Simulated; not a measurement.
A run for the program: R-wB97M-V/def2-TZVPPD on C2H6S (SMILES CSC) with ghost functions, monomers drawn apart or pushed together. Files ending in .json are basis or fitting sets from the Basis Set Exchange.

Input:
```yaml
crystal:
  periodic: [false, false, false]
  atoms:
    - {symbol: C, position_ang: [1.62373362, -0.74597512, 2.91770435]}
    - {symbol: S, position_ang: [-0.14924976, -0.48024871, 2.71281119]}
    - {symbol: C, position_ang: [-0.42546241, 0.79394727, 3.96028736]}
    - {symbol: H, position_ang: [1.82697412, -1.16067221, 3.90341659]}
    - {symbol: H, position_ang: [1.92507221, -1.45448648, 2.14916805]}
    - {symbol: H, position_ang: [2.14954899, 0.19593353, 2.77044029]}
    - {symbol: H, position_ang: [-0.23698989, 0.39024540, 4.95346927]}
    - {symbol: H, position_ang: [-1.46737179, 1.09496483, 3.87510497]}
    - {symbol: H, position_ang: [0.21787784, 1.64755319, 3.75333122]}
basis:
  gaussian:
    orbitals: def2-TZVPPD.json
    ghost_atoms:
      - {symbol: B, position_ang: [-0.32926278, 0.60267203, 0.75954861]}
      - {symbol: H, position_ang: [0.00165623, -0.22085688, -0.05593228]}
      - {symbol: H, position_ang: [-1.49506387, 0.90385229, 0.70558004]}
      - {symbol: H, position_ang: [0.43342644, 1.52902770, 0.89040317]}
hamiltonian:
  xc: {name: wB97M-V}
scf: {lower_state_search: off}
```

### Question
Predict the final total energy.

### Answer
-477.9789 hartree.

### Question
How many basis functions does it have, and what does it roughly cost on one machine?

### Answer
315 functions; about 11 core-seconds (a rough figure).
